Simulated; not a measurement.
Isomers of C$_{4}$H$_{10}$S, relaxed with PBE0-D4/def2-TZVP; electronic energies, one conformer each and not always the lowest. Functionals use def2-TZVPP; CBS adds triple-zeta CCSD(T) − MP2 to the MP2 limit of def2-TZVPP and def2-QZVPP.

Problem. Order them by energy at frozen-core CCSD(T)/CBS, lowest first. (Estimate.)
A. `CC(C)(C)S`
B. `CSC(C)C`
C. `CCC(C)S`

Solution. A (0.0 kJ/mol), C (10.1 kJ/mol), B (17.6 kJ/mol).

Problem. How do PBE-D4, B3LYP-D4, B2PLYP, PBE0-D4 place them (kJ/mol, against `CC(C)(C)S`)? (An estimate is asked.)

Solution. The calculation gave: 
```json
{"isomer": "`CCC(C)S`", "PBE-D4": "6.5", "B3LYP-D4": "6.8", "B2PLYP": "6.9", "PBE0-D4": "6.5"}
{"isomer": "`CSC(C)C`", "PBE-D4": "10.0", "B3LYP-D4": "11.2", "B2PLYP": "13.2", "PBE0-D4": "12.0"}
```

B3LYP here is the variant with VWN-RPA as its local correlation; programs differ in this.

Wall times of runs on species here: CCSD(T)/def2-TZVPP single point (3 runs), 5.2 to 17 min each. They ran on 4 threads of Arm Neoverse V1 or Intel Xeon. Shared hosts; development build.
